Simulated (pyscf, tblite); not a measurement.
## Routes from Cl–In [singlet] + hydrogen chloride (HCl)

Candidate steps break at most two bonds and form at most two. Each was searched with GFN2-xTB (tblite) first. Optimised with ωB97X-D3(BJ)/def2-SVP in PySCF. MP2 and CC: frozen core, UHF for open shells. ΔMP2 is the change of the MP2 total energy from the triple- to the quadruple-zeta basis. Energies: CCSD(T)/def2-TZVPP + ΔMP2(QZVPP), kcal/mol, from the separated reactants, singlet surface; ΔG‡ with ideal gas, 1 atm, RRHO with modes under 100 cm⁻¹ raised to 100, one conformer, R ln 2 for chiral ones without a mode under 150 cm⁻¹.

```tsv
products	type	ΔE‡	ΔE	ΔG‡ 298 K	ΔG‡ 900 K	ν‡ (cm⁻¹)
Cl–In [singlet] + HCl	four-centre exchange	-1.2	0.0	–	–	410i
Cl–InH–Cl	insertion	36.0	-6.8	42.5	59.3	1199i
```

A dash marks a saddle under its separated products, whose escape then sets the rate. Row 1: On the reactant side the descent ends in a bound adduct, 8.4 kcal/mol under the separated species and 4.8 kcal/mol under the saddle at ωB97X-D3(BJ)/def2-TZVP. On the product side the descent ends in a bound adduct, 8.4 kcal/mol under the separated species and 4.8 kcal/mol under the saddle at ωB97X-D3(BJ)/def2-TZVP. Row 2: On the reactant side the descent ends in a complex, 4.2 kcal/mol under the separated species and 38.5 kcal/mol under the saddle at ωB97X-D3(BJ)/def2-TZVP. 

Candidates for which no direct saddle was found, with how the search ended (this doesn't prove that none exists):
- InH + Cl–Cl: search ended on a saddle between other species

Plain bond fissions and candidates not yet searched are not listed, and one of them may be faster. Each barrier is that of the saddle found; lower ones may exist. The CCSD(T) − MP2 part came from the unnamed code, without density fitting, on the same reference. The frozen core leaves the outer d or s,p core shells of the metals and heavy elements correlated in the MP2 and CC values, and def2-TZVPP describes them poorly, which can shift differences by a few kcal/mol. Elements past Kr carry the def2 core potentials, without spin-orbit coupling.
